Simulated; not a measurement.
## A barrier at the coupled-cluster level

Start structure (Si2H3F, closed shell), relaxed at PBE0-D4/def2-TZVP:

```csv
atom,x (Å),y (Å),z (Å)
F1,1.6354,0.4473,-0.3378
Si2,0.2504,0.2407,0.4546
Si3,-1.5513,-0.7694,-0.7214
H4,-0.7094,-0.9169,-1.9825
H5,0.5572,-0.5894,1.6568
H6,-0.1822,1.5878,0.9303
```

The step: Si₂H₃F ([F][SiH2][SiH]) → Si₂H₃F ([F][SiH][SiH2]); bonds formed: F1–Si3; bonds broken: F1–Si2. Basis: def2-TZVPP and def2-QZVPP; cores frozen in the correlated methods. Extrapolation: Hartree–Fock as exp(−7.88 √X), correlation as X^−2.97. Energies below are by CCSD(T) at an estimated basis limit (MP2 extrapolated from triple and quadruple zeta, plus CCSD(T) − MP2 in triple zeta).

Q: What are the electronic barrier and the energy of the step, from the start structure to the end structure? (Judge from chemistry; the value comes from the calculation.)

A: By the calculation: Barrier 106.0 kJ/mol; step energy -17.3 kJ/mol (downhill); reverse barrier, their difference, 123.3 kJ/mol. Barrier and step energy count from the start structure, the reverse barrier from the end structure.

The saddle point: One imaginary mode of 296i cm⁻¹.
| pair | start (Å) | saddle (Å) | end (Å) |
| --- | --- | --- | --- |
| F1–Si3 | 3.43 | 1.71 | 1.60 |
| F1–Si2 | 1.61 | 2.35 | 3.33 |

Zero-point energy (harmonic, PBE0-D4): ZPE is 67.8 kJ/mol at the start and 66.6 kJ/mol at the saddle, so the barrier goes from 106.0 to 104.9 kJ/mol.

The T1 diagnostic stays at or below 0.030. The T1 diagnostic is large here, which may signal multireference character or strong orbital relaxation, so CCSD(T) is less sure. The restricted Hartree–Fock reference is unstable towards an unrestricted one at one or more of these structures. A large double-excitation amplitude points to some diradical character; no triplet was computed.

Labels in which every atom is bracketed show which atoms are joined, not bond orders.

For scale, one of the runs: CCSD(T)/def2-TZVPP, 157 basis functions, launched by `dft run in.yaml --threads 2 --pin off --events-out ev --progress --plain --max-ram 4352MiB`. Time: 19 s of wall clock on 2 CPU threads of an Arm Neoverse V1; the host was shared. Peak host memory: 1 GiB.
